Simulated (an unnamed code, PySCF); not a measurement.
The pair A = C2H4 (SMILES C=C) (first 6 atoms), B = C2H4 (SMILES C=C); geometry from B3LYP-D3(BJ)/def2-TZVP.
(charge 0, multiplicity 1):
```csv
atom,x (Å),y (Å),z (Å)
C,0.7226,0.1054,0.5433
C,-0.5615,-0.2180,0.4987
H,1.3121,0.2184,-0.3585
H,1.2377,0.2709,1.4817
H,-1.1537,-0.3316,1.3985
H,-1.0740,-0.3826,-0.4415
C,-0.2415,0.6980,4.2529
C,0.0812,-0.5859,4.3049
H,-0.3414,1.2242,3.3113
H,-0.4193,1.2765,5.1515
H,0.1804,-1.1095,5.2482
H,0.2595,-1.1671,3.4083
```

Correlated levels freeze the cores.

The values were computed with the unnamed code (Gaussian basis) for Hartree–Fock, density functionals and correlated methods; PySCF for the dispersion terms. Each number belongs to the level named beside it.

The monomers are drawn apart, rigid, along the line of their centres of mass. Counterpoise-corrected interaction energies (kcal/mol):

```
level                   R = 4.801 Å  R = 5.839 Å
----------------------  -----------  -----------
PBE/def2-TZVPPD             -0.2813      -0.0532
PBE-D3(BJ)/def2-TZVPPD      -0.7213      -0.1924
wB97M-V/def2-TZVPPD         -0.5008      -0.1572
CCSD(T)/aug-cc-pVDZ         -0.4919      -0.1419
```

Q: R is the distance of the centres of mass. Find the local exponent m of E ∝ R⁻ᵐ between the two points.

A: 
m = ln(E₁/E₂)/ln(R₂/R₁): PBE/def2-TZVPPD 8.5; PBE-D3(BJ)/def2-TZVPPD 6.8; wB97M-V/def2-TZVPPD 5.9; CCSD(T)/aug-cc-pVDZ 6.4. For scale, two fixed dipoles give m = 3, dipole and quadrupole 4, quadrupoles 5, and dispersion or dipole-induced dipole 6 at long range; at these distances several terms mix, and what is left of overlap and damping shifts m, so it need not match one of them.

The unnamed code is a quantum-chemistry and plane-wave program.
